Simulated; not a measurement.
## A correction line for MP2/def2-TZVPP: atomisation enthalpy at 298 K

The atomisation enthalpy at 298 K in kJ/mol of 8 fluorocarbon molecules: x at MP2/def2-TZVPP, y from tabulated heats of molecules and atoms (Active Thermochemical Tables, CRC Handbook of Chemistry and Physics). Shapes, held fixed at every level: PBE0-D4/def2-TZVP. Flexible molecules stand in one conformer, not always the lowest. Computed values hold a harmonic thermal term (PBE0-D4/def2-TZVP) and the atoms' spin-orbit lowering. Programs: an electronic-structure code.

| molecule | x (kJ/mol) | y (kJ/mol) |
| --- | --- | --- |
| CH2F2 (difluoromethane) | 1771 | 1763 |
| CHF3 (trifluoromethane) | 1906 | ? |
| CF4 (tetrafluoromethane) | 2030 | 1968 |
| C2H2F2 (vinylidene fluoride) | 2391 | 2361 |
| C2HF3 (trifluoroethylene) | 2421 | 2378 |
| C2H4F2 (1,2-difluoroethane) | 2902 | 2915 |
| C2H4F2 (1,1-difluoroethane) | 2959 | 2965 |
| C2H3F3 (1,1,2-trifluoroethane) | 3008 | 3057 |

Question: Fit y = c + s·x to the known rows and predict y for CHF3.

Answer: 
1. Means of the 7 rows: x = 2497.43, y = 2486.7.
2. Σ(Δx)² = 1400766, Σ(Δx·Δy) = 1475084, so the slope is 1475084/1400766 = 1.0531.
3. Intercept: 2486.7 − (1.0531) × 2497.43 = -143.3. The largest residual of the fit is 41.
4. CHF3: -143.3 + 1.0531 × 1906 = 1864 kJ/mol.

The tabulated heats give 1869 kJ/mol, so the prediction is off by -5 kJ/mol, within the largest residual. Uncorrected, MP2/def2-TZVPP misses CHF3 by +37 kJ/mol, and the other rows by 30 on average. With references in doubt, neither the misses nor the line can be laid on the level alone. Left out in turn, the other rows are missed by 34 kJ/mol on average, worse than no correction. The tabulated values of C2H2F2, C2HF3, C2H3F3 are in doubt (older tables, estimates, or at odds with other calculations) and kept here.

Timing: 16 timed runs behind this (inputs of 5 to 8 atoms) took 2.5 to 87 s of wall time each (median 29 s), on 2 to 4 threads of Arm Neoverse V2 (where recorded). Some hosts were shared, so the times are rough. The program was a development build.
